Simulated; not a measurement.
C4H7N can be A, `NC1C=CC1`, or B, `CC1=C(N)C1`.

Calculated with an electronic-structure code (gas phase, PBE0-D4/def2-TZVP geometries, no zero-point term in ΔE). CBS: MP2 limit from def2 TZ/QZ plus the TZ coupled-cluster correction, frozen cores. Functionals use def2-TZVPP. B3LYP here is the variant with VWN-RPA as its local correlation; programs differ in this. Each species was taken in one conformer, which may not be the lowest.

A:

```xyz
12

N     1.215    1.290   -0.159
C     0.651   -0.034   -0.201
C    -0.495   -0.241   -1.160
C    -1.325   -0.704   -0.224
C    -0.348   -0.534    0.909
H     1.910    1.371    0.573
H     0.495    1.980    0.019
H     1.468   -0.748   -0.353
H    -0.576   -0.080   -2.229
H    -2.333   -1.102   -0.260
H    -0.060   -1.442    1.450
H    -0.601    0.243    1.635
```

B:

Z-matrix (Å, degrees):
```
C
C 1 1.469
H 1 1.092 2 111.3
H 1 1.095 2 111.1 3 -120.4
H 1 1.095 2 111.3 3 120.6
C 2 1.294 1 153.3 3 4.9
C 2 1.509 1 143.4 3 177.8
N 6 1.360 2 152.9 1 3.8
H 7 1.096 2 120.2 1 78.1
H 7 1.096 2 120.0 1 -70.8
H 8 1.008 6 116.2 2 -24.9
H 8 1.007 6 115.3 2 -161.2
```

(1) Which is lower in electronic energy at CCSD(T)/CBS, and by how much? (Estimate.)

(2) Give E(B) − E(A) in kJ/mol with LDA (SPW92), HF/def2-TZVPP, PBE0-D4, CCSD(T)/def2-TZVPP, B3LYP, BLYP-D4, ωB97M-V. (Best estimate.)

(3) Does the order hold for the free energy at 298.15 K (harmonic terms from PBE0-D4)? (An estimate is asked.)

Largest T1 diagnostic: 0.010.

## Answers

(1) Computed: A, by 65.6 kJ/mol.

(2) The calculation gave: LDA (SPW92) 42.2, HF/def2-TZVPP 59.0, PBE0-D4 46.8, CCSD(T)/def2-TZVPP 64.7, B3LYP 42.1, BLYP-D4 42.4, ωB97M-V 57.0. None reverses the order clearly.

(3) The program gave: Yes: G(B) − G(A) = +57.3 kJ/mol, for one conformer each.

The D4 term adds +3.8 kJ/mol with B3LYP and +1.7 kJ/mol with PBE0; it sums over pairs of atoms, weighted by their polarisabilities, and B3LYP, whose exchange is more repulsive, gets the larger term. At CCSD(T), def2-SVP lies −12.1 kJ/mol from the extrapolated value and def2-TZVPP −0.9 kJ/mol.

Wall-clock times of runs on species here (12 atoms): BLYP-D4/def2-TZVPP single point (2 runs), 2 to 2.1 s each; PBE0-D4/def2-TZVPP single point (2 runs), 2.3 to 2.6 s each; B97M-V/def2-TZVPP single point (2 runs), 7.5 to 9 s each; wB97M-V/def2-TZVPP single point (2 runs), 8.5 to 11 s each; PBE0-D4/def2-TZVP vibrational analysis (2 runs), 2.1 to 2.4 min each; CCSD(T)/def2-TZVPP single point (2 runs), 2.2 to 2.6 min each. They ran on 4 threads of Arm Neoverse V1 or Arm Neoverse V2. The hosts were shared, so the times are rough. The program was a development build.
